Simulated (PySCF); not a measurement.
Simulated C 1s region for `F[C@@H](C#C)Cl`, binding energy against the vacuum level.

Every computed line was given a Gaussian of 0.8 eV full width at half maximum and an area set by the number of equivalent atoms; the highest printed point is 100. The calculation used PySCF, delta-SCF UKS SCAN, pcX-2 on the ionised atom, pcseg-1 elsewhere, spin-free X2C.

binding energy (eV), intensity and a bar:
```
    290.4          1 
    290.6          4 #
    290.8         13 ####
    291.0         35 ###########
    291.2         68 ####################
    291.4         96 #############################
    291.6        100 ##############################
    291.8         77 #######################
    292.0         43 #############
    292.2         18 #####
    292.4          5 ##
    292.6          1 
    292.8          0 
    293.0          0 
    293.2          0 
    293.4          0 
    293.6          0 
    293.8          0 
    294.0          0 
    294.2          0 
    294.4          0 
    294.6          0 
    294.8          1 
    295.0          4 #
    295.2         14 ####
    295.4         31 #########
    295.6         48 ##############
    295.8         54 ################
    296.0         42 #############
    296.2         24 #######
    296.4          9 ###
    296.6          3 #
    296.8          1
```

Question: Count the maxima, the lines and the sites behind this envelope.

Answer: The curve has 2 maxima (at 291.5 and 295.8 eV). Under it lie 3 lines from 3 inequivalent carbon sites. At this width some lines have no maximum of their own.

Question: Decompose the envelope and assign each component. Numbering: `[CH:1]#[C:2][C@H:3]([F:4])[Cl:5]`.

Answer: 
| position (eV) | relative area | line | atoms | environment |
| --- | --- | --- | --- | --- |
| 291.41 | 1 | C 1s | C1 | terminal alkyne carbon |
| 291.64 | 1 | C 1s | C2 | alkyne carbon |
| 295.76 | 1 | C 1s | C3 | sp3 C–F carbon |

Question: What are the centre and the root-mean-square width of the whole band?

Answer: The area-weighted mean of the lines is 292.94 eV. Their own spread about it is 2.00 eV (rms) and each Gaussian has σ = 0.8/2.355 = 0.34 eV; the variances add, which gives 2.03 eV.

Lowest listed C 1s: C1, bonded to C (triple bond) and H. Highest, 4.35 eV above it: C3, bonded to F, Cl, C and H.

Shake-up satellites, vibrational structure and lifetime widths aren't simulated. Spin contamination (⟨S²⟩ against 0.75 for a pure doublet) is marked for C 1s of C1 (0.85) and C 1s of C2 (0.87), which makes these values less certain. Isolated species at its PBE0-D3(BJ)/def2-SVP geometry, gas phase.

The PySCF run behind this (7 atoms in its input) needed 19 s of wall time on one thread (processor not recorded).
